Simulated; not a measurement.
Job for the program: R-CCSD(T)/aug-cc-pVDZ on C2H4 (SMILES C=C) with ghost functions, monomers drawn apart or pushed together.

Input:
```yaml
crystal:
  periodic: [false, false, false]
  atoms:
    - {symbol: C, position_ang: [-0.64296997, 0.26062258, 0.06777138]}
    - {symbol: C, position_ang: [0.54211024, -0.19981771, 0.44388338]}
    - {symbol: H, position_ang: [-0.91349106, 0.36676118, -0.97638270]}
    - {symbol: H, position_ang: [-1.39484833, 0.55139523, 0.79203356]}
    - {symbol: H, position_ang: [0.81222434, -0.30576896, 1.48926575]}
    - {symbol: H, position_ang: [1.28679951, -0.48807694, -0.28979604]}
basis:
  gaussian:
    orbitals: aug-cc-pVDZ
    ghost_atoms:
      - {symbol: C, position_ang: [-0.62918206, 0.32270579, 3.70532180]}
      - {symbol: N, position_ang: [0.72445590, -0.23260835, 3.72075195]}
      - {symbol: H, position_ang: [-1.29396686, -0.37067940, 3.18807543]}
      - {symbol: H, position_ang: [-0.62681894, 1.25422785, 3.13746687]}
      - {symbol: H, position_ang: [-1.05756947, 0.52930415, 4.69492882]}
      - {symbol: H, position_ang: [0.74934663, -1.10818774, 4.22919998]}
      - {symbol: H, position_ang: [1.36766254, 0.39813135, 4.18365013]}
magnetization: {spin_polarized: false}
correlation: {method: ccsd_t, electrons: outside_noble_gas}
scf: {lower_state_search: off}
```

Question: What total energy does the run end on?

Answer: -78.3692 hartree (reference determinant -78.0439, T1 diagnostic 0.010).

Question: How many basis functions does it have, and what does it roughly cost on one machine?

Answer: 173 functions; about 16 core-seconds (a rough figure).
